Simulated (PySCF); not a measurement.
PySCF input:

```python
from pyscf import gto, scf, dft

mol = gto.M(
    atom='''
    O     1.18305207    0.34569777    0.00221414
    C    -0.01560079    0.64877161   -0.00691488
    C    -0.95954357   -0.64362375    0.00203245
    H    -0.38234312   -1.58832861    0.01484689
    H    -1.61996547   -0.59478565    0.87932223
    H    -1.61124183   -0.61335505   -0.88258769
    ''',
    basis='def2-tzvpd',
    charge=-1,
    spin=0,
    verbose=4,
)

mf = scf.RHF(mol).density_fit(auxbasis='def2-universal-jkfit')
mf.conv_tol = 1e-9
mf.max_cycle = 100
mf.max_memory = 1500
mf.kernel()
if not mf.converged:
    mf = mf.newton()
    mf.kernel(mf.make_rdm1())
mf.analyze()
```

### Question
Which total energy does the run end on?

### Answer
-152.32618 Eh (HF/def2-TZVPD).

It need not be the lowest isomer of its formula. Whether it binds its extra electron was not tested at this geometry.
